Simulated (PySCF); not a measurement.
# PH3 (phosphine): CCSD(T)/def2-SVP

Aim: the vertical singlet–triplet gap of PH3 (phosphine) at CCSD(T)/def2-SVP, from 2 runs. Input form: a Python script.

The calculation is run with PySCF 2.14.0.

### Step 1. The system as given

PH3 has 4 atoms, charge 0, and is taken as a singlet. SMILES: `P`. The coordinates come from a PBE0-D4/def2-TZVP relaxation.

Bond lengths: P1–H2 1.420 Å, P1–H3 1.420 Å, P1–H4 1.420 Å. Angles: H2–P1–H3 93.1°, H2–P1–H4 93.1°, H3–P1–H4 93.1°.

### Step 2. A single-point energy at CCSD(T)/def2-SVP

run.py

```python
from pyscf import gto, scf, cc

mol = gto.M(
    atom=[
    ('P', (0.346000, -0.326500, -0.332800)),
    ('H', (0.630900, -0.034000, 1.027000)),
    ('H', (-1.005500, -0.663000, -0.057200)),
    ('H', (0.028700, 1.023500, -0.636900)),
],
    verbose=3,
    basis='def2-svp',
    max_memory=1860,
)

calc0 = scf.RHF(mol)
calc0.conv_tol = 1e-10
calc0.kernel()
if not calc0.converged:
    calc0 = calc0.newton().run(calc0.mo_coeff, calc0.mo_occ)

mycc = cc.CCSD(calc0, frozen=5)
mycc.kernel()
e_t = mycc.ccsd_t()
etot = mycc.e_tot + e_t
print('Final energy', etot)
```

Started as:

```console
$ OMP_NUM_THREADS=1 python run.py
```

The log of the run:

```text
converged SCF energy = -342.363504303601
E(CCSD) = -342.5249078109886  E_corr = -0.1614035073874841
CCSD(T) correction = -0.00357947993879644
Final energy -342.5284872909274
```

Run time: 1.1 s. Hardware: 1 thread of Arm Neoverse N1, shared host; peak memory 0.11 GiB.

### Step 3. The triplet, same level

start.xyz

```xyz
4
H3P
P      0.346000    -0.326500    -0.332800
H      0.630900    -0.034000     1.027000
H     -1.005500    -0.663000    -0.057200
H      0.028700     1.023500    -0.636900
```

run.py

```python
from pyscf import gto, scf, cc

molecule = gto.M(
    atom='start.xyz',
    spin=2,
    max_memory=1860,
    verbose=3,
    basis='def2-svp',
)

calc0 = scf.UHF(molecule)
calc0.conv_tol = 1e-10
calc0.kernel()
if not calc0.converged:
    calc0 = calc0.newton().run(calc0.mo_coeff, calc0.mo_occ)

mycc = cc.CCSD(calc0, frozen=5)
mycc.kernel()
e_t = mycc.ccsd_t()
e_tot = mycc.e_tot + e_t
print('E = %.10f Eh' % e_tot)
```

Started as:

```console
$ OMP_NUM_THREADS=1 python run.py
```

The log of the run:

```text
WARN: HOMO 0.115739914211404 >= LUMO -0.29952310347891

converged SCF energy = -342.146565213607  <S^2> = 2.0149014  2S+1 = 3.0099179
E(UCCSD) = -342.2890980213183  E_corr = -0.1425328077112036
UCCSD(T) correction = -0.00328003175070677
E = -342.2923780531 Eh
```

Wall time 2.3 s (1 thread of Arm Neoverse N1, shared host); peak memory 0.13 GiB.

### Step 4. Summary of results

Level: CCSD(T)/def2-SVP, 5 core orbitals frozen.

| quantity | value |
| --- | --- |
| singlet: total energy | -342.52849 Eh |
| singlet: dipole moment (Hartree–Fock density) | 0.78 D |
| singlet: HOMO energy (Hartree–Fock orbitals) | -10.55 eV |
| singlet: LUMO energy (Hartree–Fock orbitals) | 4.88 eV |
| singlet: HOMO–LUMO gap (Hartree–Fock orbitals) | 15.43 eV |
| singlet: correlation energy (5 core orbitals frozen) | -165.0 mEh |
| singlet: (T) correction | -3.58 mEh |
| singlet: T1 diagnostic | 0.010 |
| triplet: total energy | -342.29238 Eh |
| triplet: dipole moment (Hartree–Fock density) | 1.03 D |
| triplet: HOMO energy (Hartree–Fock orbitals) (highest over α and β) | -4.19 eV |
| triplet: LUMO energy (Hartree–Fock orbitals) (lowest over α and β) | -0.41 eV |
| triplet: correlation energy (5 core orbitals frozen) | -145.8 mEh |
| triplet: (T) correction | -3.28 mEh |
| triplet: ⟨S²⟩ of the reference determinant | 2.015 |
| triplet: T1 diagnostic | 0.014 |
| vertical energy of the triplet above the singlet | 6.425 eV |

In words: At this shape the triplet lies 6.42 eV (148 kcal/mol) above the singlet. The triples (singlet) make up 2.2 % of the correlation energy. Mulliken charges (triplet) of the mean-field density run from -0.13 on H3 to +0.27 on P1. The triples (triplet) make up 2.2 % of the correlation energy.
